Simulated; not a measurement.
in.yaml

```yaml
crystal:
  periodic: [false, false, false]
  atoms:
    - {symbol: W, position_ang: [0.000000, 0.000000, 0.000000]}
    - {symbol: O, position_ang: [0.000000, 0.000000, 2.954000]}
basis:
  gaussian: {orbitals: def2-TZVPP}
total_charge: 1
magnetization: {spin_polarized: true, initial_magnetization: 1}
hamiltonian: {xc: {name: wB97M-V}}
output: {forces: true, orbitals: {seedname: orbitals}}
```

```sh
$ dft run in.yaml --threads 1 --pin off --events-out ev --progress --plain --max-ram 4096MiB --backend cpu
```

Output:

```
  # Of w^i u^j: cxij and so on, Table III.
  gx(w, u) = 1 - cx + cx01*u + cx10*w
  gss(w, u) = css00 + css04*u^4 + css10*w + css20*w^2 + css43*w^4*u^3
  gos(w, u) = cos00 + cos10*w + (cos20 + cos21*u)*w^2 + (cos60 + cos61*u)*w^6
      + integral(e_c_pw_mod_opposite_spin*gos(b97_w_opposite, b97_u_opposite)) + vv10(b, c)
491 factors; their error is unknown
104 factors; integrals over basis functions are off by at most 4.3e-5 eV
mean field evaluation 1: about -3791.3409 eV, gradient 9.2e1 eV
mean field evaluation 2: about -3335.0848 eV, gradient 1.6e2 eV
mean field evaluation 4: about -3825.2186 eV, gradient 6.3e1 eV
mean field evaluation 8: about -3850.8489 eV, gradient 5.5e0 eV
mean field evaluation 16: about -3853.2800 eV, gradient 4.1e-1 eV
mean field evaluation 32: about -3853.2991 eV, gradient 3.0e-3 eV
mean field evaluation 64: about -3826.8884 eV, gradient 4.2e1 eV
mean field evaluation 96: about -3852.7132 eV, gradient 1.1e-3 eV
mean field evaluation 128: about -3853.3828 eV, gradient 1.1e-1 eV
mean field evaluation 160: about -3853.5317 eV, gradient 9.3e-2 eV
mean field evaluation 192: about -3852.8926 eV, gradient 1.3e-1 eV
mean field evaluation 224: about -3852.3808 eV, gradient 3.3e-1 eV
mean field evaluation 256: about -3853.3846 eV, gradient 1.4e0 eV
mean field evaluation 288: about -3853.4358 eV, gradient 2.6e-5 eV
mean field evaluation 320: about -3852.1814 eV, gradient 1.7e-3 eV
mean field evaluation 352: about -3852.3299 eV, gradient 3.6e0 eV
mean field evaluation 384: about -3853.3937 eV, gradient 1.7e-2 eV
mean field evaluation 416: about -3849.4472 eV, gradient 5.0e0 eV
mean field evaluation 448: about -3851.8188 eV, gradient 1.2e1 eV
mean field evaluation 480: about -3852.5697 eV, gradient 1.0e0 eV
mean field -3853.54026340 eV, -141.6149926564 hartree, gradient 2.5e-6 eV, S^2 3.649913; 21 other end points of the search recorded, 0 dependent functions left out
the calculation of the forces begins
reference -3853.54030299 eV, -141.6149941114 hartree; 11, 10 occupied and 76, 77 virtual orbitals, 491 factors
Total energy: -3853.54030299 eV, -141.6149941114 hartree
Atom 0 at     0.000000     0.000000     0.000000 Å, force    -0.000012     0.000009     0.877414 eV/Å
Atom 1 at     0.000000     0.000000     2.954000 Å, force     0.000012    -0.000009    -0.877414 eV/Å
Dipole moment:    -0.007926    -0.011475    -0.012312 e Å
```

Forces (eV/Å):
```
W    0.000  0.000  0.877
O    0.000  0.000 -0.877
```

Ran on 1 thread of AMD EPYC 7R13, shared host: 5.4 min wall, 0.34 GiB peak host memory.
